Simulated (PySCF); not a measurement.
Isomers of C5H7N. Level of theory: PySCF 2.14.0, density-fitted response routines, TDDFT CAM-B3LYP/def2-SVPD, vertical, gas phase, core orbitals frozen in the response. Geometries: PBE0-D3(BJ)/def2-SVP; one conformer of each isolated species. Triplets are in the Tamm–Dancoff approximation.

A. `[H]/N=C/C=C\C=C`
B. `N#CCC1CC1`
C. `Cc1ccc[nH]1`

Lowest singlet levels (six at most, fewer where fewer were computed) with oscillator strengths:

1. 4.65 eV (f 0.001); 5.09 eV (f 0.832); 6.44 eV (f 0.060); 6.81 eV (f 0.014); 6.84 eV (f 0.000); 6.87 eV (f 0.001); T1 2.70 eV
2. 5.55 eV (f 0.003); 6.27 eV (f 0.218); 6.36 eV (f 0.007); 6.63 eV (f 0.002); 6.70 eV (f 0.000); 6.72 eV (f 0.000)
3. 7.65 eV (f 0.000); 7.99 eV (f 0.007); 8.01 eV (f 0.001); 8.26 eV (f 0.005); 8.41 eV (f 0.001); 8.61 eV (f 0.003); T1 6.31 eV

Question: Match each spectrum to its molecule.

Answer: 1 = A, 2 = C, 3 = B.
- A: S1 at 4.65 eV, HOMO-1→LUMO (85%), HOMO-1→LUMO+1 (12%); Löwdin shares by element: HOMO carbon 75% or more (atoms not listed hold the other 25%); LUMO carbon 51% or more, nitrogen 17% (atoms not listed hold the other 32%); HOMO -8.09 and LUMO -0.76 eV; point group Cs, 1 of its 6 listed states under f = 0.0005.
- B: S1 at 7.65 eV, HOMO-3→LUMO+4 (23%), HOMO-2→LUMO+5 (20%); Löwdin shares by element: HOMO carbon 75% or more (atoms not listed hold the other 25%); LUMO carbon 43% or more, hydrogen 11% or more (atoms not listed hold the other 46%); HOMO -10.19 and LUMO 1.12 eV.
- C: S1 at 5.55 eV, HOMO→LUMO (93%); Löwdin shares by element: HOMO carbon 80% or more (atoms not listed hold the other 21%); LUMO carbon 33% or more, hydrogen 28% or more (atoms not listed hold the other 39%); HOMO -7.08 and LUMO 1.30 eV; point group Cs, 2 of its 6 listed states under f = 0.0005.

Cost: 3 timed runs behind this (TDDFT CAM-B3LYP/def2-SVPD; inputs of 13 atoms) took 48 s to 1.7 min of wall time each, on one thread of Intel Xeon 6975P-C (where recorded). Some hosts were shared, so the times are rough.
